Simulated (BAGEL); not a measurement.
# Si2NH6 (SMILES [SiH2]N[SiH3]) at ROHF/cc-pVDZ (density fitting with qzvpp-jkfit)

Aim: the vertical doublet–quartet gap of Si2NH6 at ROHF/cc-pVDZ (density fitting with qzvpp-jkfit), from 2 runs. 

The calculation is run with BAGEL 1.2.2.

2 further runs of the same task are left out: 2 set aside as unsound or not needed. Runs told in other sessions of the task aren't counted.

## (1) The structure to begin with

Si2NH6 has 9 atoms, charge 0, and is taken as a doublet. SMILES: `[SiH2]N[SiH3]`. The shape is that of a PBE0-D4/def2-TZVP optimisation. This is one conformer, not always the lowest.

Bond lengths: Si1–N2 1.730 Å, N2–Si3 1.731 Å, Si1–H4 1.491 Å, Si1–H5 1.494 Å, N2–H6 1.011 Å, Si3–H7 1.488 Å, Si3–H8 1.483 Å, Si3–H9 1.488 Å. Some angles: Si1–N2–Si3 128.1°, Si1–N2–H6 115.1°, Si3–N2–H6 116.2°, N2–Si1–H4 107.7°, N2–Si1–H5 108.7°, N2–Si3–H7 111.1°, N2–Si3–H8 107.0°, N2–Si3–H9 112.0°, H4–Si1–H5 110.7°, H7–Si3–H8 109.8°.

## (2) The energy at ROHF/cc-pVDZ (density fitting with qzvpp-jkfit)

The input, job.json:

```json
{ "bagel": [

{
  "title": "molecule",
  "basis": "cc-pvdz.json",
  "df_basis": "qzvpp-jkfit",
  "angstrom": "true",
  "geometry": [
    { "atom": "Si", "xyz": [   -1.200900,    0.925300,   -0.948400 ] },
    { "atom": "N", "xyz": [    0.196900,    0.625800,    0.025200 ] },
    { "atom": "Si", "xyz": [    0.611700,   -0.820500,    0.880200 ] },
    { "atom": "H", "xyz": [   -1.616500,   -0.372000,   -1.554500 ] },
    { "atom": "H", "xyz": [   -0.842900,    1.913400,   -2.010900 ] },
    { "atom": "H", "xyz": [    0.764100,    1.439300,    0.222200 ] },
    { "atom": "H", "xyz": [    1.982600,   -1.276500,    0.525400 ] },
    { "atom": "H", "xyz": [   -0.378200,   -1.853400,    0.488500 ] },
    { "atom": "H", "xyz": [    0.571600,   -0.627700,    2.355400 ] }
  ]
},
{
  "title": "rohf",
  "charge": 0,
  "nopen": 1
},
{
  "title": "print",
  "file": "orbitals.molden",
  "orbitals": "true"
}

]}
```

The basis set cc-pVDZ is read from a file made from the Basis Set Exchange's data (not shown).

Run with:

```bash
$ BAGEL_NUM_THREADS=1 BAGEL job.json > job.out
```

The log of the run:

```text
* using 1 threads per process

  ===============================================================
  ===============================================================

  *** Geometry ***

  { "atom" : "Si", "xyz" : [     -2.269372,      1.748564,     -1.792216 ] },
  { "atom" : "N", "xyz" : [      0.372087,      1.182591,      0.047621 ] },
  { "atom" : "Si", "xyz" : [      1.155945,     -1.550520,      1.663337 ] },
  { "atom" : "H", "xyz" : [     -3.054742,     -0.702978,     -2.937579 ] },
  { "atom" : "H", "xyz" : [     -1.592850,      3.615802,     -3.800050 ] },
  { "atom" : "H", "xyz" : [      1.443940,      2.719883,      0.419897 ] },
  { "atom" : "H", "xyz" : [      3.746571,     -2.412235,      0.992862 ] },
  { "atom" : "H", "xyz" : [     -0.714694,     -3.502418,      0.923131 ] },
  { "atom" : "H", "xyz" : [      1.080167,     -1.186181,      4.451061 ] },

  Number of auxiliary basis functions:      441

  Since a DF basis is specified, we compute 2- and 3-index integrals:
    o Being stored without compression. Storage requirement is 0.023 GB

  Number of basis functions:       80
  Number of electrons      :       41

    * METHOD: MOLECULE                             0.14

  *** Open-shell HF ***

  === Nuclear Repulsion ===
   147.5336914644

      * DIIS with orbital gradients will be used.

  === ROHF iteration (cc-pvdz.json) ===
      0       -635.58377865          0.03332130           0.08
      1       -635.71322777          0.02505804           0.08
      2       -635.76062695          0.01531307           0.07
      3       -635.79776384          0.00153798           0.07
      4       -635.79851643          0.00040160           0.08
      5       -635.79869954          0.00014881           0.08
      6       -635.79874057          0.00003325           0.07
      7       -635.79876210          0.00001042           0.07
      8       -635.79876536          0.00000418           0.07
      9       -635.79876603          0.00000157           0.07
     10       -635.79876616          0.00000102           0.07
     11       -635.79876618          0.00000022           0.08
     12       -635.79876617          0.00000007           0.08
     13       -635.79876616          0.00000003           0.07
     14       -635.79876616          0.00000001           0.07
    * SCF iteration converged.

    * S^2 (ROHF) is 0.7500

    * Permanent dipole moment:
           (   -0.174297,    -0.294474,    -0.166425) a.u.

    * METHOD: ROHF                                 1.20

    * METHOD: PRINT                                0.01

  ===============================================================
```

It took 1.5 s on 1 thread of Intel Xeon 6975P-C (Granite Rapids), shared host.

## (3) The quartet

The input, input.json:

```json
{ "bagel" : [

{
  "title" : "molecule",
  "basis" : "cc-pvdz.json",
  "df_basis" : "qzvpp-jkfit",
  "angstrom" : true,
  "geometry" : [
    { "atom" : "Si", "xyz" : [      -1.200900,       0.925300,      -0.948400 ] },
    { "atom" : "N", "xyz" : [       0.196900,       0.625800,       0.025200 ] },
    { "atom" : "Si", "xyz" : [       0.611700,      -0.820500,       0.880200 ] },
    { "atom" : "H", "xyz" : [      -1.616500,      -0.372000,      -1.554500 ] },
    { "atom" : "H", "xyz" : [      -0.842900,       1.913400,      -2.010900 ] },
    { "atom" : "H", "xyz" : [       0.764100,       1.439300,       0.222200 ] },
    { "atom" : "H", "xyz" : [       1.982600,      -1.276500,       0.525400 ] },
    { "atom" : "H", "xyz" : [      -0.378200,      -1.853400,       0.488500 ] },
    { "atom" : "H", "xyz" : [       0.571600,      -0.627700,       2.355400 ] }
  ]
},

{
  "title" : "rohf",
  "nopen" : 3
},

{
  "title" : "print",
  "file" : "orbitals.molden",
  "orbitals" : true
}

]}
```

The basis set cc-pVDZ is read from a file made from the Basis Set Exchange's data (not shown).

Run with:

```bash
$ BAGEL_NUM_THREADS=1 BAGEL input.json > input.out
```

The log of the run:

```text
* using 1 threads per process

  ===============================================================
  ===============================================================

  *** Geometry ***

  { "atom" : "Si", "xyz" : [     -2.269372,      1.748564,     -1.792216 ] },
  { "atom" : "N", "xyz" : [      0.372087,      1.182591,      0.047621 ] },
  { "atom" : "Si", "xyz" : [      1.155945,     -1.550520,      1.663337 ] },
  { "atom" : "H", "xyz" : [     -3.054742,     -0.702978,     -2.937579 ] },
  { "atom" : "H", "xyz" : [     -1.592850,      3.615802,     -3.800050 ] },
  { "atom" : "H", "xyz" : [      1.443940,      2.719883,      0.419897 ] },
  { "atom" : "H", "xyz" : [      3.746571,     -2.412235,      0.992862 ] },
  { "atom" : "H", "xyz" : [     -0.714694,     -3.502418,      0.923131 ] },
  { "atom" : "H", "xyz" : [      1.080167,     -1.186181,      4.451061 ] },

  Number of auxiliary basis functions:      441

  Since a DF basis is specified, we compute 2- and 3-index integrals:
    o Being stored without compression. Storage requirement is 0.023 GB

  Number of basis functions:       80
  Number of electrons      :       41

    * METHOD: MOLECULE                             0.15

  *** Open-shell HF ***

  === Nuclear Repulsion ===
   147.5336914644

      * DIIS with orbital gradients will be used.

  === ROHF iteration (cc-pvdz.json) ===
      0       -635.22629846          0.03353347           0.07
      1       -635.32289863          0.03590292           0.08
      2       -635.37456169          0.02864379           0.08
      3       -635.53170995          0.00532180           0.08
      4       -635.55028488          0.00331225           0.08
      5       -635.56016413          0.00196269           0.09
      6       -635.56261738          0.00074330           0.08
      7       -635.56330967          0.00041602           0.08
      8       -635.56375690          0.00020000           0.08
      9       -635.56386726          0.00010086           0.08
     10       -635.56386936          0.00004019           0.08
     11       -635.56387700          0.00001892           0.08
     12       -635.56387793          0.00001073           0.08
     13       -635.56387890          0.00000669           0.08
     14       -635.56387869          0.00000297           0.07
     15       -635.56387830          0.00000161           0.08
     16       -635.56387826          0.00000058           0.08
     17       -635.56387829          0.00000028           0.08
     18       -635.56387830          0.00000015           0.08
     19       -635.56387831          0.00000008           0.07
     20       -635.56387831          0.00000004           0.08
     21       -635.56387830          0.00000003           0.08
     22       -635.56387830          0.00000001           0.08
     23       -635.56387830          0.00000001           0.08
    * SCF iteration converged.

    * S^2 (ROHF) is 3.7500

    * Permanent dipole moment:
           (   -0.354868,     0.075449,    -0.265658) a.u.

    * METHOD: ROHF                                 1.98

    * METHOD: PRINT                                0.01

  ===============================================================
```

Wall time 2.3 s (1 thread of Intel Xeon 6975P-C (Granite Rapids), shared host).

## (4) Summary of results

At ROHF/cc-pVDZ (density fitting with qzvpp-jkfit):

| quantity | value |
| --- | --- |
| doublet: total energy | -635.79877 Eh |
| doublet: dipole moment | 0.97 D |
| doublet: ⟨S²⟩ | 0.750 |
| quartet: total energy | -635.56388 Eh |
| quartet: dipole moment | 1.14 D |
| quartet: ⟨S²⟩ | 3.750 |
| vertical energy of the quartet above the doublet | 6.392 eV |

In words: At this shape the quartet lies 6.39 eV (147 kcal/mol) above the doublet.
